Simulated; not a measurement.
Species: CH2N, net charge 0, doublet state. SMILES: [NH][CH]
Coordinates optimised at B3LYP-D3(BJ)/def2-TZVP:
```xyz
4

C      0.0330     0.0062    -0.6452
N     -0.0307    -0.0059     0.5805
H      0.9162     0.2940    -1.2272
H     -0.8993    -0.2899     1.0349
```
Charge 0, spin multiplicity 2.

Wanted: enthalpy of formation at 298 K, in kcal/mol. Set-up: spin-orbit terms left out; no dispersion term unless named; 6-31G* and kin with 6d, 5d where marked; open shells spin-unrestricted; non-relativistic. First-principles rows: single points at B3LYP-D3(BJ) geometries, with unscaled harmonic terms from B3LYP/6-31G* at its own minima, enthalpies of formation by atomisation with measured atoms. A UHF reference is markedly spin-contaminated in at least one set, which strains HF and MP2.

```json
[
 {"species": "[CH][NH] (CH2N)", "coefficient": "+1", "E at HF/6-31G*, Eh": "-93.39783", "E at B3LYP/def2-TZVPD, Eh": "-94.01071", "H(298 K) - E, kcal/mol": "18.71"},
 {"species": "C atom", "coefficient": "-1", "E at HF/6-31G*, Eh": "-37.68086", "E at B3LYP/def2-TZVPD, Eh": "-37.85953", "H(298 K) - E, kcal/mol": "-"},
 {"species": "H atom", "coefficient": "-2", "E at HF/6-31G*, Eh": "-0.49823", "E at B3LYP/def2-TZVPD, Eh": "-0.50215", "H(298 K) - E, kcal/mol": "-"},
 {"species": "N atom", "coefficient": "-1", "E at HF/6-31G*, Eh": "-54.38544", "E at B3LYP/def2-TZVPD, Eh": "-54.60405", "H(298 K) - E, kcal/mol": "-"}
]
```

The atoms take no thermal term, since their enthalpies of formation at 0 K are used: the result is the sum of coefficient times E, plus the molecule's thermal term, plus number times (enthalpy of formation minus H(298) - H(0)) over the atoms. Measured values of the atoms (G2/97 table in ASE), kcal/mol:

```tsv
atom	number	enthalpy of formation of the gas at 0 K	H(298) - H(0) of the element's standard state
C	1	169.98	0.25
H	2	51.63	1.01
N	1	112.53	1.04
```

 1 Eh = 627.5095 kcal/mol.

Q: Compute it at each level from the table.

A: 
- HF/6-31G*: the sum of coefficient times E is -0.33507 Eh, or -210.26 kcal/mol; the thermal terms add 18.71; the atoms' measured terms add 382.46. Result: 190.9 kcal/mol.
- B3LYP/def2-TZVPD: the sum of coefficient times E is -0.54283 Eh, or -340.63 kcal/mol; the thermal terms add 18.71; the atoms' measured terms add 382.46. Result: 60.5 kcal/mol.
